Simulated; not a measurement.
System: methylenecyclopropane, C4H6 (charge 0, singlet). 
Structure (B3LYP-D3(BJ)/def2-TZVP minimum search):
```xyz
10

C     -0.0001    -0.0010     0.3152
C     -0.0109    -0.7656    -0.9306
C      0.0114     0.7712    -0.9260
C     -0.0005    -0.0049     1.6307
H     -0.9288    -1.2554    -1.2350
H      0.8927    -1.2818    -1.2345
H      0.9296     1.2628    -1.2268
H     -0.8919     1.2893    -1.2273
H     -0.0141    -0.9321     2.1913
H      0.0127     0.9188     2.1969
```

Property: atomisation energy (electronic, to ground-state atoms), in kJ/mol. Cores are frozen in the correlated levels unless marked. UHF or UKS for open shells. No spin-orbit coupling. No relativistic terms. The coupled-cluster limit lacks core correlation, which all-electron functionals hold. Basis-set limits of correlation are two-point, X^-3; Hartree-Fock from the larger set. [CCSD(T)-MP2]/basis is that difference in the basis named.

```tsv
level	program	atomisation energy (kJ/mol)
PBE-D3(BJ)/def2-TZVPD	unnamed code + dftd3	4275.0
r2SCAN-D3(BJ)/def2-TZVPD	unnamed code + dftd3	4172.1
r2SCAN-D4/def2-TZVPD	unnamed code + dftd4	4171.4
PBE0/def2-SVP	unnamed code	(withheld)
PBE0-D4/def2-TZVP	unnamed code + dftd4	4205.6
B2PLYP/def2-TZVPD	unnamed code	4108.5
RPA@PBE/cc-pVTZ	unnamed code	(withheld)
CCSD/cc-pVDZ	unnamed code	3805.7
RI-MP2/CBS(cc-pVTZ,cc-pVQZ)+[CCSD(T)-MP2]/cc-pVTZ	unnamed code	(withheld)
```

Task: Some entries are withheld; supply them.

Result: 
- PBE0/def2-SVP, atomisation energy (kJ/mol): 4239.3
- RPA@PBE/cc-pVTZ, atomisation energy (kJ/mol): 3864.7
- RI-MP2/CBS(cc-pVTZ,cc-pVQZ)+[CCSD(T)-MP2]/cc-pVTZ, atomisation energy (kJ/mol): 4144.6
